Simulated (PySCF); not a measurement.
# The first ionisation energy along the noble gases

All values are computed (PySCF 2.14, energy differences of UHF-based or UKS calculations, no spin-orbit coupling). Values in eV. The last column holds reference values (NIST; (s) semi-empirical, (t) theoretical, else measured). Unmarked ones compare directly (S terms, centres of terms, or small fine structure); those marked * lie between the lowest fine-structure levels and include a spin-orbit shift.

```tsv
element	configurations	UHF	MP2 (valence)	LDA	PBE	PBE0	r2SCAN	reference
He (aug-cc-pV5Z, non-relativistic)	1s2 → 1s1	23.448	24.442	24.303	24.467	24.448	24.621	24.587
Ne (aug-cc-pV5Z, non-relativistic)	[Ne] → [He] 2s2 2p5	19.657	21.772	22.185	21.654	21.444	21.479	21.597
Ar (aug-cc-pV(5+d)Z, non-relativistic)	[Ar] → [Ne] 3s2 3p5	14.548	15.894	15.989	15.701	15.712	15.759	15.819
Kr (aug-cc-pV5Z-PP with ECP10MDF, ECP)	[Kr] → [Ar] 3d10 4s2 4p5	13.035	14.186	14.282	13.989	14.039	14.121	14.222
Xe (aug-cc-pV5Z-PP with ECP28MDF, ECP)	[Xe] → [Kr] 4d10 5s2 5p5	11.445	12.458	12.606	12.320	12.382	12.415	12.565
Rn (aug-cc-pV5Z-PP with ECP60MDF, ECP)	[Rn] → [Xe] 4f14 5d10 6s2 6p5	10.744	11.684	11.914	11.608	11.661	11.660	10.748 *
```

Question: Which of these methods has the smallest mean absolute error against the measured values here?

Answer: r2SCAN, with 0.092 eV.

```tsv
method	elements	mean error (eV)	mean absolute error (eV)	largest error (eV)
UHF	5	-1.331	1.331	-1.940
MP2 (valence)	5	-0.008	0.108	0.176
LDA	5	0.115	0.229	0.589
PBE	5	-0.132	0.154	-0.245
PBE0	5	-0.153	0.153	-0.184
r2SCAN	5	-0.079	0.092	-0.150
```

Errors include the incompleteness of the basis and the frozen core.

"Valence" correlates the outer s and p shells and, in groups 3 to 12 and the f block, the outer d or f shell, open or full, or the next shell where the ion has no valence electron left; the wider scheme adds the next inner shell.
